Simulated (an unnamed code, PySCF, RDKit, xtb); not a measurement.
**BSi2H3: from the formula to a structure**

Given the formula BSi2H3 and nothing else, which arrangement of the atoms is the most stable in the gas at 298.15 K, and what are its properties?

The funnel: GFN2-xTB relaxations, single points with a density functional, relaxations at r2SCAN-D4/def2-SVP, harmonic vibrations, and a last energy at a higher level. All values are calculated.

5 further runs of the same task are left out: 1 for a known fault of the program, 4 set aside as unsound or not needed.

## Step 1: Drawing up candidates

A program enumerates the bonding patterns with one Lewis structure each (two rings at most, one unusual centre or charged pair), with their diastereomers. O–O, O–halogen and N–halogen bonds and N–N–N chains are not drawn. 

c056 [Si]=B[SiH3]; c062 B1[Si][SiH2]1 (triplet); c105 [SiH]B=[SiH2]; c180 B[SiH]=[Si]; c197 B=[SiH][SiH] (triplet); c229 [BH2-]1[Si+]=[SiH]1; c233 [Si]=B[SiH3] (triplet); c393 B#[Si][SiH3]; c503 B=[SiH][SiH]; c508 B[Si]#[SiH]; c560 B[SiH]=[Si] (triplet); c640 B1=[SiH][SiH2]1; c657 B1[SiH]=[SiH]1; c730 B#[SiH-][SiH2+]; c786 B=[Si]=[SiH2]; c853 [SiH]B=[SiH2] (triplet).

Candidates are built by distance geometry, with a force field where one applies, in up to four conformers (letters a to d). 10 starts with atoms placed at random are added, to find patterns that the rules miss.

## Step 2: Cheap relaxation of all starts

All 26 starts are relaxed the same way. One of them, c508a (enumerated, embedded by distance geometry and UFF), in full:

Input file start.xyz:

```xyz
6
c508a
B     -0.536104     1.476793    -0.896802
Si    -2.231777     1.312197     0.015172
Si    -3.870853     1.176592     0.997170
H      0.046589     2.459054    -0.910004
H     -0.204006     0.578909    -1.582404
H     -5.133998     1.001262     1.724004
```

Launch:

```bash
$ xtb start.xyz --gfn 2 --opt
```

The log of the run (excerpt; [...] marks lines left out):

```text
* xtb version 6.7.1
[...]
          :  # basis functions                  27          :
[...]
          :  # electrons                        14          :
[...]
          :  Hamiltonian                  GFN2-xTB          :
[...]
          :  net charge                          0          :
          :  unpaired electrons                  0          :
[...]
   *** convergence criteria satisfied after 21 iterations ***
[...]
   *** GEOMETRY OPTIMIZATION CONVERGED AFTER 20 ITERATIONS ***
[...]
   *** convergence criteria satisfied after 3 iterations ***
[...]
         ::                     SUMMARY                     ::
         :::::::::::::::::::::::::::::::::::::::::::::::::::::
         :: total energy              -6.104165659739 Eh    ::
         :: gradient norm              0.000940315940 Eh/a0 ::
         :: HOMO-LUMO gap              1.017629643653 eV    ::
         ::.................................................::
         :: SCC energy                -6.163388126899 Eh    ::
         :: -> isotropic ES            0.024136833950 Eh    ::
         :: -> anisotropic ES          0.001109888775 Eh    ::
         :: -> anisotropic XC         -0.023233545069 Eh    ::
         :: -> dispersion             -0.003629842860 Eh    ::
         :: repulsion energy           0.059222467161 Eh    ::
         :: add. restraining           0.000000000000 Eh    ::
         :: total charge               0.000000000000 e     ::
         :::::::::::::::::::::::::::::::::::::::::::::::::::::
[...]
         7        2.0000           -0.2726493              -7.4192 (HOMO)
         8                         -0.2352521              -6.4015 (LUMO)
[...]
     #   Z          covCN         q      C6AA      α(0)
     1   5 B        2.821     0.082    20.066     7.483
     2  14 Si       1.918     0.165   195.435    29.713
     3  14 Si       1.863     0.178   194.866    29.666
     4   1 H        0.933    -0.134     6.909     4.110
     5   1 H        0.935    -0.110     5.914     3.802
     6   1 H        0.897    -0.181     9.521     4.828
[...]
     #   Z sym  total        # sym  WBO       # sym  WBO       # sym  WBO
 ---------------------------------------------------------------------------
     1   5 B    3.605 --     2 Si   1.399     4 H    0.954     5 H    0.944
                             3 Si   0.309
     2  14 Si   3.235 --     3 Si   1.705     1 B    1.399
     3  14 Si   2.921 --     2 Si   1.705     6 H    0.903     1 B    0.309
     4   1 H    0.982 --     1 B    0.954
     5   1 H    0.988 --     1 B    0.944
     6   1 H    0.967 --     3 Si   0.903
 ---------------------------------------------------------------------------
[...]
molecular dipole:
                 x           y           z       tot (Debye)
 q only:       -0.531       0.526       0.442
   full:       -0.450       0.178       0.300       1.447
molecular quadrupole (traceless):
[...]
          | TOTAL ENERGY               -6.104165659739 Eh   |
          | GRADIENT NORM               0.000940315940 Eh/α |
          | HOMO-LUMO GAP               1.017629643653 eV   |
           -------------------------------------------------
[...]
```

## Step 3: What the search left

26 of the 26 relaxations converged; 5 ended on a minimum already found. 21 distinct structures remain:

| label | start | SMILES after | spin | energy (kcal/mol) | note |
| --- | --- | --- | --- | --- | --- |
| c557 | random | [BH3][Si][Si] ‡ | singlet | 0.0 |  |
| c774 | random and drawn | B[Si]#[SiH] | singlet | 5.6 |  |
| c180a | drawn | B[SiH]=[Si] | singlet | 9.2 |  |
| c525 | random and drawn | [Si][BH][SiH2] ‡ | singlet | 11.2 |  |
| c640a | drawn | [SiH]B=[SiH2] | singlet | 17.0 | bonds changed |
| c229a | drawn | [BH2]1[Si][SiH]1 ‡ | singlet | 21.2 |  |
| c657a | drawn | B1[SiH]=[SiH]1 | singlet | 23.2 |  |
| c560a | drawn | B[SiH]=[Si] | triplet | 25.3 |  |
| c611 | random | [SiH][BH][SiH] ‡ | singlet | 31.2 |  |
| c105a | drawn | [SiH][BH][SiH] ‡ | singlet | 32.9 | bonds changed |
| c199 | random | B=[SiH][SiH] | singlet | 36.6 |  |
| c620 | random | B=[SiH][SiH] | singlet | 37.1 |  |
| c056a | drawn and random | [Si]=B[SiH3] | singlet | 41.3 |  |
| c503a | drawn | B=[SiH][SiH] | singlet | 42.9 |  |
| c062a | drawn | [Si]B[SiH2] | triplet | 43.1 | bonds changed |
| c853a | drawn | [SiH]B=[SiH2] | triplet | 44.4 |  |
| c233a | drawn | [Si]=B[SiH3] | triplet | 46.2 |  |
| c197a | drawn | B=[SiH][SiH] | triplet | 53.1 |  |
| c417 | random | [BH][SiH2][Si] ‡ | singlet | 61.3 |  |
| c393a | drawn | B#[Si][SiH3] | singlet | 63.9 |  |
| c730a | drawn | [B][SiH][SiH2] ‡ | singlet | 75.4 |  |

‡ marks the bonded skeleton alone, with all bonds drawn single: no Lewis structure was assigned that passes a check against the bond lengths.

GFN2-xTB has no spin polarisation, so it can't rank spin states and is rough for open shells.

## Step 4: Second filter: single points

A choice of the minima (the low ones first, few conformers of a pattern, up to a cap) and the lowest that fell apart get a single point at r2SCAN-D4/def2-SVP on the tight-binding geometry, and one at HF/STO-3G for comparison. The lowest singlets are also tried as triplets at the same geometry (label ending in t). The first, c557:

Input file input.yaml:

```yaml
crystal:
  periodic: [false, false, false]
  atoms:
    - {symbol: B, position_ang: [-1.271144, -0.579350, 0.385952]}
    - {symbol: Si, position_ang: [0.443126, 0.067307, -0.378789]}
    - {symbol: Si, position_ang: [2.257480, 0.777324, -1.391679]}
    - {symbol: H, position_ang: [-1.698983, 0.235055, 1.168996]}
    - {symbol: H, position_ang: [-2.029134, -0.700802, -0.550506]}
    - {symbol: H, position_ang: [-1.098305, -1.644304, 0.929337]}
basis:
  gaussian:
    orbitals: def2-SVP
magnetization:
  spin_polarized: false
  initial_magnetization: 0
hamiltonian:
  xc: r2scan
  dispersion: d4
scf:
  lower_state_search: off
```

Launch:

```bash
$ dft run input.yaml --threads 1 --pin off --max-ram 2610MiB --events-out events.jsonl --progress --plain --runs-dir runs
```

The log of the run (excerpt; [...] marks lines left out):

```text
Warning: RAYON_NUM_THREADS=1 ignored (pool sized by the plan → 1); use --threads N
Functional definition: r2SCAN
  name "r2SCAN"
[...]
720 factors; their error is unknown
[...]
mean field -16467.89113728 eV, -605.1838369576 hartree, gradient 6.3e-6 eV, S^2 0.000000; 0 other end points of the search recorded, 0 dependent functions left out
reference -16467.89114654 eV, -605.1838372978 hartree; 18, 18 occupied and 47, 47 virtual orbitals, 720 factors
Total energy: -16467.92075796 eV, -605.1849254973 hartree
Checks for a lower state left out: stability, starts, cluster_reference, orbital_swaps, neighbouring_geometries, increment
```

Run time: 7.2 s. Hardware: 1 thread of Intel Xeon at 2.50GHz (Skylake/Cascade Lake), shared host.

Relative energies in kcal/mol, each column from its lowest structure that stays in one piece:

| label | SMILES | spin | GFN2-xTB | HF/STO-3G | r2SCAN-D4/def2-SVP |
| --- | --- | --- | --- | --- | --- |
| c657a | B1[SiH]=[SiH]1 | singlet | 23.2 | 23.8 | 0.0 |
| c525 | [Si][BH][SiH2] ‡ | singlet | 11.2 | 19.8 | 15.9 |
| c774 | B[Si]#[SiH] | singlet | 5.6 | 18.2 | 20.4 |
| c180a | B[SiH]=[Si] | singlet | 9.2 | 14.7 | 21.6 |
| c233a | [Si]=B[SiH3] | triplet | 46.2 | 4.3 | 26.5 |
| c062a | [Si]B[SiH2] | triplet | 43.1 | 18.7 | 28.5 |
| c560a | B[SiH]=[Si] | triplet | 25.3 | 0.0 | 35.6 |
| c640a | [SiH]B=[SiH2] | singlet | 17.0 | 86.0 | 41.9 |
| c229a | [BH2]1[Si][SiH]1 ‡ | singlet | 21.2 | 30.4 | 43.3 |
| c853a | [SiH]B=[SiH2] | triplet | 44.4 | 44.7 | 44.0 |
| c774t | B[Si]#[SiH] | triplet | – | – | 45.3 |
| c557 | [BH3][Si][Si] ‡ | singlet | 0.0 | 41.2 | 48.1 |
| c197a | B=[SiH][SiH] | triplet | 53.1 | 36.8 | 59.6 |
| c657at | B1[SiH]=[SiH]1 | triplet | – | – | 60.5 |

‡ marks the bonded skeleton alone, with all bonds drawn single: no Lewis structure was assigned that passes a check against the bond lengths.

## Step 5: Third filter: density-functional geometries

3 candidates are relaxed at r2SCAN-D4/def2-SVP (chosen among the lowest in one piece). The first, c657a:

Input file input.yaml:

```yaml
crystal:
  periodic: [false, false, false]
  atoms:
    - {symbol: B, position_ang: [-1.662584, 2.057463, 0.601480]}
    - {symbol: Si, position_ang: [-1.355849, 1.358440, -1.139974]}
    - {symbol: Si, position_ang: [-2.919849, 0.663198, 0.300162]}
    - {symbol: H, position_ang: [-1.295715, 2.851899, 1.382181]}
    - {symbol: H, position_ang: [-0.656337, 1.293723, -2.448318]}
    - {symbol: H, position_ang: [-4.054047, -0.215338, 0.683599]}
basis:
  gaussian:
    orbitals: def2-SVP
hamiltonian:
  xc: {name: r2SCAN}
  dispersion: d4
scf:
  lower_state_search: off
relax:
  f_tol: 0.003
```

Launch:

```bash
$ dft run input.yaml --threads 1 --pin off --max-ram 2610MiB --events-out events.jsonl --progress --plain --runs-dir runs
```

The log of the run (excerpt; [...] marks lines left out):

```text
Warning: RAYON_NUM_THREADS=1 ignored (pool sized by the plan → 1); use --threads N
[...]
[... 2 set-up lines as earlier in the session ...]
[...]
720 factors; their error is unknown
[...]
mean field -16469.97361520 eV, -605.2603666097 hartree, gradient 7.5e-6 eV, S^2 0.000000; 0 other end points of the search recorded, 0 dependent functions left out
[...]
reference -16469.97362398 eV, -605.2603669321 hartree; 18, 18 occupied and 47, 47 virtual orbitals, 720 factors
relax step   1: F+E_penalty+E_count = -16470.00467832 eV  Δ(F+E_penalty+E_count) = +0.000e0 eV  max|allowed force component| = 1.441e0 eV/Å  Δτ_max = 0.0000 Å  (16 SCF iters, accepted)
[...]
relax step   4: F+E_penalty+E_count = -16470.14635130 eV  Δ(F+E_penalty+E_count) = -1.055e-4 eV  max|allowed force component| = 3.999e-3 eV/Å  Δτ_max = 0.0018 Å  (13 SCF iters, accepted)
[...]
relax step   5: F+E_penalty+E_count = -16470.14635247 eV  Δ(F+E_penalty+E_count) = -1.168e-6 eV  max|allowed force component| = 8.267e-4 eV/Å  Δτ_max = 0.0004 Å  (12 SCF iters, accepted)
Total energy: -16470.14636123 eV, -605.2667149091 hartree
Atom 0 at    -1.649432     2.081160     0.626790 Å, force     0.000827     0.000021     0.000045 eV/Å
Atom 1 at    -1.404733     1.319447    -1.127678 Å, force    -0.000564    -0.000047     0.000036 eV/Å
Atom 2 at    -2.892994     0.658189     0.243627 Å, force    -0.000132     0.000447     0.000180 eV/Å
Atom 3 at    -1.276024     2.897349     1.425318 Å, force    -0.000356    -0.000056    -0.000094 eV/Å
Atom 4 at    -0.682811     1.271928    -2.440685 Å, force     0.000004    -0.000140     0.000180 eV/Å
Atom 5 at    -4.038387    -0.218687     0.651758 Å, force     0.000222    -0.000224    -0.000346 eV/Å
Dipole moment:    -0.075560    -0.165284    -0.161762 e Å
Checks for a lower state left out: stability, starts, cluster_reference, orbital_swaps, neighbouring_geometries, increment
```

Run time: 28 s. Hardware: 1 thread of Intel Xeon at 2.50GHz (Skylake/Cascade Lake), shared host.

Energy change by step (eV): 0.0000, -0.1379, -0.1416, -0.1417, -0.1417.

After the run. Bond lengths: B1–Si2 1.928 Å, B1–Si3 1.928 Å, Si2–Si3 2.129 Å, B1–H4 1.201 Å, Si2–H5 1.499 Å, Si3–H6 1.499 Å. Angles: B1–Si2–Si3 56.5°, Si2–B1–Si3 67.0°, B1–Si3–Si2 56.5°, B1–Si2–H5 150.5°, Si3–Si2–H5 153.0°, Si2–B1–H4 146.5°, Si3–B1–H4 146.5°, B1–Si3–H6 150.5°, Si2–Si3–H6 153.0°.

## Step 6: The relaxed candidates

| label | spin | r2SCAN-D4/def2-SVP (kcal/mol) | r2SCAN-D4/def2-SVP, relaxed (kcal/mol) | time | note |
| --- | --- | --- | --- | --- | --- |
| c657a | singlet | 0.0 | 0.0 | 28 s |  |
| c525 | singlet | 15.9 | 4.6 | 99 s | rearranged to B1[Si][SiH2]1 |
| c774 | singlet | 20.4 | 12.9 | 76 s | H-bridged |

c657a: Bond lengths: B1–Si2 1.928 Å, B1–Si3 1.928 Å, Si2–Si3 2.129 Å, B1–H4 1.201 Å, Si2–H5 1.499 Å, Si3–H6 1.499 Å. Angles: B1–Si2–Si3 56.5°, Si2–B1–Si3 67.0°, B1–Si3–Si2 56.5°, B1–Si2–H5 150.5°, Si3–Si2–H5 153.0°, Si2–B1–H4 146.5°, Si3–B1–H4 146.5°, B1–Si3–H6 150.5°, Si2–Si3–H6 153.0°.

c525: Bond lengths: B1–Si2 1.854 Å, Si2–Si3 2.271 Å, B1–H4 1.201 Å, Si3–H5 1.501 Å, Si3–H6 1.497 Å. Angles: B1–Si2–Si3 60.3°, Si2–B1–H4 176.9°, Si2–Si3–H5 141.8°, Si2–Si3–H6 113.3°, H5–Si3–H6 104.9°. A long bond or contact: B1–Si3 2.101 Å.

c774: Bond lengths: B1–Si3 1.937 Å, Si2–Si3 2.145 Å, B1–H4 1.205 Å, B1–H5 1.205 Å, Si2–H6 1.686 Å. Angles: B1–Si3–Si2 165.2°, Si3–B1–H4 119.1°, Si3–B1–H5 119.5°, Si3–Si2–H6 51.2°, H4–B1–H5 121.4°. H6 bridges Si2 and Si3 (1.686 and 1.708 Å).

## Step 7: Vibrations and thermal terms

The lowest few in one piece go on as finalists. Harmonic vibrations at r2SCAN-D4/def2-SVP test each finalist and give the zero-point energy and the thermal terms. The first, c657a:

Input file input.yaml:

```yaml
crystal:
  periodic: [false, false, false]
  atoms:
    - {symbol: B, position_ang: [-1.649432, 2.081160, 0.626790]}
    - {symbol: Si, position_ang: [-1.404733, 1.319447, -1.127678]}
    - {symbol: Si, position_ang: [-2.892994, 0.658189, 0.243627]}
    - {symbol: H, position_ang: [-1.276024, 2.897349, 1.425318]}
    - {symbol: H, position_ang: [-0.682811, 1.271928, -2.440685]}
    - {symbol: H, position_ang: [-4.038387, -0.218687, 0.651758]}
basis:
  gaussian:
    orbitals: def2-SVP
scf:
  lower_state_search: off
phonons: {}
hamiltonian:
  xc: {name: r2SCAN}
  dispersion: d4
```

Launch:

```bash
$ dft run input.yaml --threads 1 --pin off --max-ram 2610MiB --events-out events.jsonl --progress --plain --runs-dir runs
```

The log of the run (excerpt; [...] marks lines left out):

```text
Warning: RAYON_NUM_THREADS=1 ignored (pool sized by the plan → 1); use --threads N
[... 2 set-up lines as earlier in the session ...]
[...]
720 factors; their error is unknown
[...]
mean field -16470.11525146 eV, -605.2655716460 hartree, gradient 4.5e-6 eV, S^2 0.000000; 0 other end points of the search recorded, 0 dependent functions left out
[...]
reference -16470.11526022 eV, -605.2655719681 hartree; 18, 18 occupied and 47, 47 virtual orbitals, 720 factors
[...]
720 factors; their error is unknown
mean field -16470.11521668 eV, -605.2655703679 hartree, gradient 1.6e-6 eV, S^2 0.000000; 0 other end points of the search recorded, 0 dependent functions left out
[...]
reference -16470.11522544 eV, -605.2655706900 hartree; 18, 18 occupied and 47, 47 virtual orbitals, 720 factors
[...]
720 factors; their error is unknown
[...]
reference -16470.11525398 eV, -605.2655717387 hartree; 18, 18 occupied and 47, 47 virtual orbitals, 720 factors
Total energy: -16470.14636123 eV, -605.2667149091 hartree
Atom 0 at    -1.649432     2.081160     0.626790 Å, force     0.000832     0.000021     0.000044 eV/Å
Atom 1 at    -1.404733     1.319447    -1.127678 Å, force    -0.000560    -0.000045     0.000034 eV/Å
Atom 2 at    -2.892994     0.658189     0.243627 Å, force    -0.000136     0.000445     0.000179 eV/Å
Atom 3 at    -1.276024     2.897349     1.425318 Å, force    -0.000358    -0.000055    -0.000094 eV/Å
Atom 4 at    -0.682811     1.271928    -2.440685 Å, force     0.000003    -0.000140     0.000181 eV/Å
Atom 5 at    -4.038387    -0.218687     0.651758 Å, force     0.000219    -0.000227    -0.000344 eV/Å
Dipole moment:    -0.075560    -0.165284    -0.161762 e Å
Vibrations: 350.99 436.99 461.31 538.76 601.67 663.92 706.67 774.88 840.66 2168.58 2172.11 2674.85 cm⁻¹, zero-point energy 0.768168 eV
Checks for a lower state left out: stability, starts, cluster_reference, orbital_swaps, neighbouring_geometries, increment
```

It took 2.4 min on 1 thread of Intel Xeon at 2.50GHz (Skylake/Cascade Lake), shared host.

## Step 8: Zero-point energy and free-energy terms

At 298.15 K and 1 atm, ideal gas, rigid rotor and harmonic oscillator:

| label | SMILES | spin | point group | lowest mode (cm⁻¹) | zero-point (kcal/mol) | G − E (kcal/mol) |
| --- | --- | --- | --- | --- | --- | --- |
| c657a | B1[SiH]=[SiH]1 | singlet | C2v | 351 | 17.7 | 1.4 |
| c525 | B1[Si][SiH2]1 | singlet | Cs | 262 | 17.6 | 0.6 |
| c774 | [BH2][Si]1[H][Si]1 ‡ | singlet | Cs | 40 | 17.6 | -0.1 |

‡ marks the bonded skeleton alone, with all bonds drawn single: no Lewis structure was assigned that passes a check against the bond lengths.

## Step 9: Last filter: a higher level

Each finalist gets a single point at CCSD(T)/def2-TZVPP.

c657a, CCSD(T)/def2-TZVPP:

Edit input.yaml of step 7 so:

```diff
@@ -10,9 +10,3 @@
 basis:
-  gaussian:
-    orbitals: def2-SVP
-scf:
-  lower_state_search: off
-phonons: {}
-hamiltonian:
-  xc: {name: r2SCAN}
-  dispersion: d4
+  gaussian: {orbitals: def2-TZVPP}
+correlation: {method: ccsd_t, frozen_orbitals: {Si: 5, B: 1, H: 0}}
```

Launch:

```bash
$ dft run input.yaml --threads 1 --pin off --max-ram 2610MiB --events-out events.jsonl --progress --plain --runs-dir runs
```

The log of the run (excerpt; [...] marks lines left out):

```text
Warning: RAYON_NUM_THREADS=1 ignored (pool sized by the plan → 1); use --threads N
Functional definition: HF
  name "HF"
[...]
910 factors; integrals over basis functions are off by at most 8.1e-4 eV
[...]
mean field -16441.20189502 eV, -604.2030253950 hartree, gradient 3.4e-6 eV, S^2 0.000000; 0 other end points of the search recorded, 0 dependent functions left out
11 core orbitals not correlated: weight in the atoms' cores, before any rotation towards them, 1.000 or more for the frozen orbitals, at most 0.000 for the correlated occupied ones
reference -16441.20189502 eV, -604.2030253950 hartree; 7, 7 occupied and 139, 139 virtual orbitals, 910 factors
second order -9.04681456 eV of doubles, -0.00000000 eV of singles
cycle   1  -9.55624598 eV  change   -5.1e-1 eV  update   9.0e-2
[...]
cycle  10  -9.94686935 eV  change    1.0e-5 eV  update   7.6e-6
perturbative correction -0.60630561 eV, -0.0222813201 hartree
Total energy: -16451.75506998 eV, -604.5908474216 hartree
```

It took 44 s on 1 thread of Intel Xeon at 2.50GHz (Skylake/Cascade Lake), shared host; peak memory 0.97 GiB.

## Step 10: c525 at CCSD(T)/def2-TZVPP

Input file input.yaml:

```yaml
crystal:
  periodic: [false, false, false]
  atoms:
    - symbol: B
      position_ang: [-0.149226, -0.953575, 0.145055]
    - symbol: Si
      position_ang: [-1.431681, -0.604336, -1.147182]
    - symbol: Si
      position_ang: [-0.270109, 1.112236, -0.220143]
    - symbol: H
      position_ang: [0.667818, -1.242514, 0.976263]
    - symbol: H
      position_ang: [0.801594, 1.401542, 0.789933]
    - symbol: H
      position_ang: [-0.660436, 2.452587, -0.760936]
basis:
  gaussian:
    orbitals: def2-TZVPP
correlation:
  method: ccsd_t
  frozen_orbitals: {Si: 5, B: 1, H: 0}
```

Launch:

```bash
$ dft run input.yaml --threads 1 --pin off --max-ram 2610MiB --events-out events.jsonl --progress --plain --runs-dir runs
```

The log of the run (excerpt; [...] marks lines left out):

```text
Warning: RAYON_NUM_THREADS=1 ignored (pool sized by the plan → 1); use --threads N
[... 2 set-up lines as earlier in the session ...]
[...]
912 factors; integrals over basis functions are off by at most 8.7e-4 eV
[...]
mean field -16440.93772683 eV, -604.1933173931 hartree, gradient 1.8e-6 eV, S^2 0.000000; 0 other end points of the search recorded, 0 dependent functions left out
11 core orbitals not correlated: weight in the atoms' cores, before any rotation towards them, 1.000 or more for the frozen orbitals, at most 0.000 for the correlated occupied ones
reference -16440.93772683 eV, -604.1933173931 hartree; 7, 7 occupied and 139, 139 virtual orbitals, 912 factors
second order -9.23620864 eV of doubles, -0.00000000 eV of singles
cycle   1  -9.68182657 eV  change   -4.5e-1 eV  update   9.8e-2
[...]
cycle  11  -10.11023407 eV  change   -7.5e-6 eV  update   9.1e-6
perturbative correction -0.64829196 eV, -0.0238242902 hartree
Total energy: -16451.69625286 eV, -604.5886859325 hartree
```

Run time: 40 s. Hardware: 1 thread of Intel Xeon at 2.50GHz (Skylake/Cascade Lake), shared host; peak memory 0.97 GiB.

For c774 the log finds that unrestricted Hartree-Fock orbitals lie lower, a sign to watch the closed-shell reference there.

[end of part 1 of 2]
